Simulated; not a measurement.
Molecule: CH₇ClOSi₂ (charge 0, singlet). SMILES: C[SiH](Cl)O[SiH3]
Coordinates optimised at B3LYP-D3(BJ)/def2-TZVP:
```xyz
12

Si     0.5899     0.0014    -0.7186
C      2.1473    -0.9930    -0.6185
Cl     0.8006     1.7248     0.4194
O     -0.6605    -0.8608    -0.1335
Si    -2.1093    -0.7867     0.6420
H      0.2816     0.4469    -2.0904
H      2.0455    -1.9118    -1.2002
H      2.9923    -0.4259    -1.0127
H      2.3654    -1.2619     0.4163
H     -2.9968     0.1920    -0.0260
H     -1.9090    -0.3891     2.0523
H     -2.7155    -2.1331     0.5817
```


Property: enthalpy of formation at 298 K (from the atomisation energy, B3LYP-D3(BJ)/def2-TZVP harmonic zero-point and thermal terms from the program, and the atoms' enthalpies of formation in the G2/97 table, which holds older values for B and Si; no spin-orbit terms, and no core term in the frozen-core levels), in kJ/mol. Cores are frozen in the correlated levels unless marked. Open shells are spin-unrestricted. No spin-orbit coupling. Non-relativistic. The coupled-cluster limit lacks core correlation, which all-electron functionals hold. CBS marks a two-point X^-3 extrapolation of the correlation energy; Hartree-Fock from the larger set. The bracket is a focal-point correction in the basis named.

| level | program | enthalpy of formation at 298 K (kJ/mol) | minus last row |
|---|---|---|---|
| HF/aug-cc-pV(Q+d)Z | unnamed code | 385.9 | 1025.1 |
| BLYP-D4/def2-TZVPD | unnamed code + dftd4 | -560.5 | 78.7 |
| B3LYP-D3(BJ)/def2-TZVPD | unnamed code + dftd3 | -602.1 | 37.1 |
| wB97X/def2-TZVPD | unnamed code | -612.7 | 26.5 |
| B2PLYP-D4/def2-TZVPD | unnamed code + dftd4 | -567.2 | 72.0 |
| SCS-MP2/aug-cc-pV(Q+d)Z | unnamed code | -658.8 | -19.6 |
| CCSD/STO-3G | unnamed code | -707.0 | -67.8 |
| CCSD/cc-pV(T+d)Z | unnamed code | -463.9 | 175.3 |
| RI-MP2/CBS(cc-pV(T+d)Z,cc-pV(Q+d)Z)+[CCSD(T)-MP2]/cc-pV(T+d)Z | unnamed code | -634.8 | 4.4 |
| CCSD(T)/CBS(aug-cc-pV(T+d)Z,aug-cc-pV(Q+d)Z) | unnamed code | -639.2 | 0.0 |
